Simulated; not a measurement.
A geometry optimisation was started from the structure below. [CH3O]+ (intended: SMILES C=[OH+]), positions of C1 and O2 exchanged.

```xyz
5

C      0.7284    -0.4800     0.0056
O     -0.3955     0.0009     0.0056
H     -1.2409    -0.7021     0.0400
H     -0.6228     1.0750    -0.0240
H      1.5308     0.1062    -0.0272
```
Charge +1, spin multiplicity 1.

Calculation: PBE-D3(BJ)/def2-TZVP, restricted as run.

After 12 energy evaluations the energy has fallen by 103.2 kJ/mol and it keeps the bonding that the shown geometry already has, SMILES [CH][OH2+], which is not the intended one. The end point (Cs): minimum.

Final geometry:
```xyz
5

C      0.7960    -0.6444     0.0075
O     -0.4361     0.0083     0.0068
H     -1.2390    -0.5750     0.0380
H     -0.6294     0.9939    -0.0212
H      1.5085     0.2172    -0.0311
```

Another start of this set ends 343.4 kJ/mol lower at this level (the intended structure, SMILES C=[OH+]; Cs). The multiplicity was held at 1; other spin states were not compared, and one may lie lower. Bonds are judged by distance (1.2 times the sum of covalent radii, 1.32 for bridging hydrogen, 1.5 where pieces are held stiffly; atoms across a flat four-ring of two O, N, S or halogen bridges, and doubly bridged s-block atoms, are not joined).

The first relaxation and Hessian took around 11 core-seconds (rough).
